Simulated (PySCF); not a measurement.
## Broadened absorption spectrum of isoxazole

Isoxazole, C3H3NO.
SMILES: `c1cnoc1`

Method used: TDDFT CAM-B3LYP/def2-SVPD, vertical, gas phase, core orbitals frozen in the response (PySCF 2.14.0, density-fitted response routines). Geometry: PBE0-D3(BJ)/def2-SVP; no solvent, vibrations or thermal averaging.

Computed states:

```json
{"state": "S1", "E (eV)": "6.58", "f": "0.0055"}
{"state": "S2", "E (eV)": "6.65", "f": "0.119"}
{"state": "S3", "E (eV)": "7.34", "f": "0.029"}
{"state": "S4", "E (eV)": "7.60", "f": "0.022"}
{"state": "S5", "E (eV)": "8.34", "f": "0.0029"}
{"state": "S6", "E (eV)": "8.57", "f": "0.020"}
{"state": "S7", "E (eV)": "8.69", "f": "0.325"}
{"state": "S8", "E (eV)": "8.71", "f": "0.0009"}
{"state": "S9", "E (eV)": "8.81", "f": "0.0015"}
{"state": "S10", "E (eV)": "8.88", "f": "0.0004"}
```

Each state is given a Gaussian of 0.4 eV full width at half maximum, with ε(max) = 2.175×10⁸ f / Δν̃ (Δν̃ the width in cm⁻¹). The width is an assumption, not a result. The curve ends short of the highest state used, and states not computed would add to its high-energy end.

Task: What does the envelope look like, and where are its maxima?

Result: 
```json
{"E (eV)": "5.98", "ε (L mol⁻¹ cm⁻¹)": "4"}
{"E (eV)": "6.08", "ε (L mol⁻¹ cm⁻¹)": "36"}
{"E (eV)": "6.18", "ε (L mol⁻¹ cm⁻¹)": "208"}
{"E (eV)": "6.28", "ε (L mol⁻¹ cm⁻¹)": "862"}
{"E (eV)": "6.38", "ε (L mol⁻¹ cm⁻¹)": "2535"}
{"E (eV)": "6.48", "ε (L mol⁻¹ cm⁻¹)": "5289"}
{"E (eV)": "6.58", "ε (L mol⁻¹ cm⁻¹)": "7824"}
{"E (eV)": "6.68", "ε (L mol⁻¹ cm⁻¹)": "8204"}
{"E (eV)": "6.78", "ε (L mol⁻¹ cm⁻¹)": "6101"}
{"E (eV)": "6.88", "ε (L mol⁻¹ cm⁻¹)": "3258"}
{"E (eV)": "6.98", "ε (L mol⁻¹ cm⁻¹)": "1414"}
{"E (eV)": "7.08", "ε (L mol⁻¹ cm⁻¹)": "959"}
{"E (eV)": "7.18", "ε (L mol⁻¹ cm⁻¹)": "1415"}
{"E (eV)": "7.28", "ε (L mol⁻¹ cm⁻¹)": "2113"}
{"E (eV)": "7.38", "ε (L mol⁻¹ cm⁻¹)": "2531"}
{"E (eV)": "7.48", "ε (L mol⁻¹ cm⁻¹)": "2514"}
{"E (eV)": "7.58", "ε (L mol⁻¹ cm⁻¹)": "2158"}
{"E (eV)": "7.68", "ε (L mol⁻¹ cm⁻¹)": "1566"}
{"E (eV)": "7.78", "ε (L mol⁻¹ cm⁻¹)": "901"}
{"E (eV)": "7.88", "ε (L mol⁻¹ cm⁻¹)": "393"}
{"E (eV)": "7.98", "ε (L mol⁻¹ cm⁻¹)": "148"}
{"E (eV)": "8.08", "ε (L mol⁻¹ cm⁻¹)": "145"}
{"E (eV)": "8.18", "ε (L mol⁻¹ cm⁻¹)": "482"}
{"E (eV)": "8.28", "ε (L mol⁻¹ cm⁻¹)": "1747"}
```

Maxima: 187 nm (6.64 eV), ε about 8400, made up of S2 (96%); 167 nm (7.42 eV), ε about 2600, made up of S3 (66%) and S4 (34%) (ε in L mol⁻¹ cm⁻¹; maxima over ε = 5, shares over 10%). At its high-energy end, 8.28 eV, the curve is still rising (ε about 1700, from S6 and S7).

Task: On this curve, what absorbance would a 10⁻⁴ mol/L sample give at 193 nm over a 1 cm path?

Result: 193 nm is 6.424 eV, where ε is about 3700 L mol⁻¹ cm⁻¹, so A = ε c l ≈ 0.37 (Beer–Lambert, with the gas-phase spectrum and the assumed width).

Task: Coming from long wavelengths, where does ε first pass 100 L mol⁻¹ cm⁻¹?

Result: At about 202 nm (6.14 eV), 0.44 eV below S1.

Task: What would ε be at 6.64 eV, the highest of these maxima, with half the width (0.2 eV)?

Result: About 16600 L mol⁻¹ cm⁻¹ against 8390, a factor of about 1.98; a lone state at its own centre would give exactly 2.

All these states lie below the vertical ionisation energy of 10.29 eV (ΔSCF).

On an x86-64 server with one thread, on a shared host, this took 35 s wall.
